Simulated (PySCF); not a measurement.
PySCF input (M06-2X/def2-TZVPD):

```python
from pyscf import gto, scf, dft

mol = gto.M(
    atom='''
    F     0.00000000    0.00000000    0.00000000
    ''',
    basis='def2-tzvpd',
    charge=-1,
    spin=0,
    verbose=4,
)

mf = dft.RKS(mol, xc='m062x').density_fit(auxbasis='def2-universal-jkfit')
mf.grids.level = 4
mf.conv_tol = 1e-9
mf.max_cycle = 100
mf.max_memory = 1500
mf.kernel()
if not mf.converged:
    mf = mf.newton()
    mf.kernel(mf.make_rdm1())
mf.analyze()
```

End of the output:

```
Extra cycle  E= -99.8546123730759  delta_E= 2.84e-14  |g|= 1.97e-06  |ddm|= 1.43e-06
converged SCF energy = -99.8546123730759
**** SCF Summaries ****
Total Energy =                         -99.854612373075867
Nuclear Repulsion Energy =               0.000000000000000
One-electron Energy =                 -143.761286121521863
Two-electron Energy =                   43.906673748446003
Two-electron Coulomb Energy =           54.533662176065725
DFT Exchange-Correlation Energy =      -10.626988427619722
HOMO-LUMO gap [eV] =                    11.095663156879741
**** MO energy ****
MO #1   energy= -24.7976115072888  occ= 2
MO #2   energy= -0.837797279069562 occ= 2
MO #3   energy= -0.0759865909734765 occ= 2
MO #4   energy= -0.0759865909733678 occ= 2
MO #5   energy= -0.0759865909733187 occ= 2
MO #6   energy= 0.331771512517793  occ= 0
MO #7   energy= 0.331771512517861  occ= 0
MO #8   energy= 0.33177151251792   occ= 0
MO #9   energy= 0.376350530342803  occ= 0
MO #10  energy= 0.806136055134283  occ= 0
MO #11  energy= 0.806136055134295  occ= 0
MO #12  energy= 0.806136055134319  occ= 0
MO #13  energy= 0.806136055134337  occ= 0
MO #14  energy= 0.806136055134418  occ= 0
MO #15  energy= 1.07768770703359   occ= 0
MO #16  energy= 1.07768770703363   occ= 0
MO #17  energy= 1.07768770703364   occ= 0
MO #18  energy= 1.26624541935259   occ= 0
MO #19  energy= 2.68631756752178   occ= 0
MO #20  energy= 2.6863175675218    occ= 0
MO #21  energy= 2.68631756752186   occ= 0
MO #22  energy= 2.68631756752188   occ= 0
MO #23  energy= 2.6863175675219    occ= 0
MO #24  energy= 3.75041750449542   occ= 0
MO #25  energy= 3.75041750449549   occ= 0
MO #26  energy= 3.7504175044955    occ= 0
MO #27  energy= 4.25414206935339   occ= 0
MO #28  energy= 7.36066306697664   occ= 0
MO #29  energy= 7.36066306697666   occ= 0
MO #30  energy= 7.36066306697669   occ= 0
MO #31  energy= 7.3606630669767    occ= 0
MO #32  energy= 7.36066306697675   occ= 0
MO #33  energy= 7.36066306697677   occ= 0
MO #34  energy= 7.36066306697679   occ= 0
MO #35  energy= 8.87691393245295   occ= 0
MO #36  energy= 8.87691393245302   occ= 0
MO #37  energy= 8.87691393245303   occ= 0
MO #38  energy= 8.87691393245304   occ= 0
MO #39  energy= 8.87691393245311   occ= 0
MO #40  energy= 57.2700622544012   occ= 0
 ** Mulliken pop on meta-lowdin orthogonal AOs  **
 ** Mulliken pop  **
pop of  0 F 1s            1.99999
pop of  0 F 2s            1.99580
pop of  0 F 3s            0.00370
pop of  0 F 4s            0.00050
pop of  0 F 5s            0.00001
pop of  0 F 6s            0.00000
pop of  0 F 2px           1.97103
pop of  0 F 2py           1.97103
pop of  0 F 2pz           1.97103
pop of  0 F 3px           0.02722
pop of  0 F 3py           0.02722
pop of  0 F 3pz           0.02722
pop of  0 F 4px           0.00174
pop of  0 F 4py           0.00174
pop of  0 F 4pz           0.00174
pop of  0 F 5px           0.00002
pop of  0 F 5py           0.00002
pop of  0 F 5pz           0.00002
pop of  0 F 3dxy          0.00000
pop of  0 F 3dyz          0.00000
pop of  0 F 3dz^2         0.00000
pop of  0 F 3dxz          0.00000
pop of  0 F 3dx2-y2       0.00000
pop of  0 F 4dxy          0.00000
pop of  0 F 4dyz          0.00000
pop of  0 F 4dz^2         0.00000
pop of  0 F 4dxz          0.00000
pop of  0 F 4dx2-y2       0.00000
pop of  0 F 5dxy          0.00000
pop of  0 F 5dyz          0.00000
pop of  0 F 5dz^2         0.00000
pop of  0 F 5dxz          0.00000
pop of  0 F 5dx2-y2       0.00000
pop of  0 F 4f-3          0.00000
pop of  0 F 4f-2          0.00000
pop of  0 F 4f-1          0.00000
pop of  0 F 4f+0          0.00000
pop of  0 F 4f+1          0.00000
pop of  0 F 4f+2          0.00000
pop of  0 F 4f+3          0.00000
 ** Mulliken atomic charges  **
charge of    0F =     -1.00000

WARN: System has nonzero charge -1; the dipole moment is origin-dependent.
Location of origin: [0. 0. 0.]

Dipole moment(X, Y, Z, Debye):  0.00000,  0.00000, -0.00000
```
